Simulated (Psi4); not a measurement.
# MP2/cc-pVQZ (density fitting, density fitting for correlation, sweep point 5) run of CH4N2S (SMILES NC(N)=S)

What is the vertical ionisation energy of CH4N2S at MP2/cc-pVQZ (density fitting, density fitting for correlation, sweep point 5)? 

The calculation is run with Psi4 1.11.

### Step 1. The molecule

CH4N2S has 8 atoms, charge 0, and is taken as a singlet. As SMILES, `NC(N)=S`. Geometry: relaxed at PBE0-D4/def2-TZVP. This is one conformer, not always the lowest.

Bond lengths: N1–C2 1.355 Å, C2–N3 1.355 Å, C2–S4 1.656 Å, N1–H5 1.005 Å, N1–H6 1.007 Å, N3–H7 1.005 Å, N3–H8 1.007 Å. Angles: N1–C2–N3 114.9°, N1–C2–S4 122.5°, N3–C2–S4 122.5°, C2–N1–H5 115.6°, C2–N1–H6 120.3°, C2–N3–H7 115.6°, C2–N3–H8 120.3°, H5–N1–H6 117.1°, H7–N3–H8 117.1°.

### Step 2. A single-point energy at MP2/cc-pVQZ (density fitting, density fitting for correlation, sweep point 5)

input.dat

```
memory 1.6 GB

molecule mol {
  0 1
  N      0.139170     1.124690    -0.314810
  C     -0.211140    -0.183550    -0.349750
  N      0.125480    -0.894630     0.753200
  S     -0.991870    -0.862260    -1.643000
  H     -0.222080     1.691000    -1.061710
  H      0.309600     1.581210     0.566090
  H     -0.004930    -1.888350     0.685650
  H      0.855790    -0.568120     1.364330
  symmetry c1
}

set {
  basis cc-pVQZ
  puream true
  scf_type df
  num_frozen_docc 8
}

E, wfn = energy("mp2", return_wfn=True)
```

Started as:

```console
$ psi4 -i input.dat -o output.dat -n 1
```

output.dat:

```text
[...]
  Running in c1 symmetry.
[...]
  Nuclear repulsion =  158.226581151710548
[...]
  Multiplicity = 1
[...]
  Nalpha       = 20
  Nbeta        = 20
[...]
    Number of basis functions: 344
[...]
   @DF-RHF iter   1:  -546.60144426811030   -3.43678e-01   1.49570e-03 DIIS/ADIIS
[...]
   @DF-RHF iter  12:  -546.73173857447841   -2.52385e-11   2.30392e-09 DIIS
[...]
    Orbital Energies [Eh]
    ---------------------
    Doubly Occupied:
       1A    -91.884579     2A    -15.600540     3A    -15.600515
       4A    -11.377181     5A     -8.889736     6A     -6.571602
       7A     -6.569715     8A     -6.569181     9A     -1.311003
      10A     -1.197214    11A     -0.980182    12A     -0.826269
      13A     -0.747325    14A     -0.728880    15A     -0.656869
      16A     -0.582891    17A     -0.513636    18A     -0.443042
      19A     -0.328579    20A     -0.322825
[...]
  @DF-RHF Final Energy:  -546.73173857447841
   => Energetics <=
    Nuclear Repulsion Energy =            158.2265811517105476
    One-Electron Energy =               -1066.5131129715880434
    Two-Electron Energy =                 361.5547932453990825
    Total Energy =                       -546.7317385744784133
[...]
 Multipole Moments:
 ------------------------------------------------------------------------------------
     Multipole            Electronic (a.u.)      Nuclear  (a.u.)        Total (a.u.)
 ------------------------------------------------------------------------------------
 L = 1.  Multiply by 2.5417464519 to convert [e a0] to [Debye]
 Dipole X            :         -1.3174156            2.3207811            1.0033655
 Dipole Y            :         -1.1452480            2.0175071            0.8722591
 Dipole Z            :         -2.1822541            3.8442639            1.6620098
 Magnitude           :                                                    2.1283456
[...]
```

Run time: 17 s. Hardware: 1 thread of Intel Xeon at 2.70GHz, shared host; peak memory 1.1 GiB.

### Step 3. The doublet cation at the same level

calc.in

```
memory 1600 MB

molecule molecule1 {
  1 2
  N      0.139170     1.124690    -0.314810
  C     -0.211140    -0.183550    -0.349750
  N      0.125480    -0.894630     0.753200
  S     -0.991870    -0.862260    -1.643000
  H     -0.222080     1.691000    -1.061710
  H      0.309600     1.581210     0.566090
  H     -0.004930    -1.888350     0.685650
  H      0.855790    -0.568120     1.364330
  symmetry c1
}

set {
  basis cc-pVQZ
  reference uhf
  puream true
  scf_type df
  num_frozen_docc 8
  maxiter 100
}

result, w = energy("mp2", return_wfn=True)
print_variables()
```

Started as:

```console
$ psi4 -i calc.in -o calc.out -n 1
```

calc.out:

```text
[...]
  Running in c1 symmetry.
[...]
  Nuclear repulsion =  158.226581151710548
[...]
  Multiplicity = 2
[...]
  Nalpha       = 20
  Nbeta        = 19
[...]
    Number of basis functions: 344
[...]
   @DF-UHF iter   1:  -546.33768732998158   -7.99207e-02   1.42644e-03 ADIIS/DIIS
[...]
   @DF-UHF iter  18:  -546.46867739645893   -6.44604e-11   5.88075e-09 DIIS
[...]
   @S^2 Observed:                7.661769288E-01
[...]
    Orbital Energies [Eh]
    ---------------------
    Alpha Occupied:
       1A    -92.226552     2A    -15.815980     3A    -15.815952
       4A    -11.617319     5A     -9.229603     6A     -6.925347
       7A     -6.906469     8A     -6.904989     9A     -1.534113
      10A     -1.411198    11A     -1.284207    12A     -1.054146
      13A     -0.965886    14A     -0.958511    15A     -0.866929
      16A     -0.807255    17A     -0.795872    18A     -0.692918
      19A     -0.645381    20A     -0.621536
    Alpha Virtual:
      21A     -0.089013    22A     -0.063120    23A     -0.033413
      24A     -0.023631    25A     -0.001289    26A      0.020333
[...]
  @DF-UHF Final Energy:  -546.46867739645893
   => Energetics <=
    Nuclear Repulsion Energy =            158.2265811517105476
    One-Electron Energy =               -1056.1577732734085657
    Two-Electron Energy =                 351.4625147252390889
    Total Energy =                       -546.4686773964589293
  UHF NO Occupations:
  HONO-2 :   18  A 1.9992754
  HONO-1 :   19  A 1.9929989
[...]
 Multipole Moments:
 ------------------------------------------------------------------------------------
     Multipole            Electronic (a.u.)      Nuclear  (a.u.)        Total (a.u.)
 ------------------------------------------------------------------------------------
 L = 1.  Multiply by 2.5417464519 to convert [e a0] to [Debye]
 Dipole X            :         -1.8350491            2.3207811            0.4857320
 Dipole Y            :         -1.5952368            2.0175071            0.4222703
 Dipole Z            :         -3.0397003            3.8442639            0.8045636
 Magnitude           :                                                    1.0303254
[...]
```

Wall time 25 s (1 thread of Intel Xeon at 2.70GHz, shared host); peak memory 1.1 GiB.

### Step 4. What came out

At MP2/cc-pVQZ (density fitting, density fitting for correlation, sweep point 5), 8 core orbitals frozen:

| quantity | value |
| --- | --- |
| singlet CH4N2S: total energy | -547.53594 Eh |
| singlet CH4N2S: HOMO energy (Hartree–Fock orbitals) | -8.78 eV |
| singlet CH4N2S: LUMO energy (Hartree–Fock orbitals) | 2.48 eV |
| singlet CH4N2S: HOMO–LUMO gap (Hartree–Fock orbitals) | 11.26 eV |
| singlet CH4N2S: correlation energy (8 core orbitals frozen) | -804.2 mEh |
| doublet cation: total energy | -547.22290 Eh |
| doublet cation: HOMO energy (Hartree–Fock orbitals) (highest over α and β) | -16.36 eV |
| doublet cation: LUMO energy (Hartree–Fock orbitals) (lowest over α and β) | -5.76 eV |
| doublet cation: correlation energy (8 core orbitals frozen) | -754.2 mEh |
| doublet cation: ⟨S²⟩ of the reference determinant | 0.766 |
| vertical ionisation energy (to the doublet cation) | 8.518 eV |

In words: Removing an electron at fixed nuclei costs 8.52 eV (196 kcal/mol).
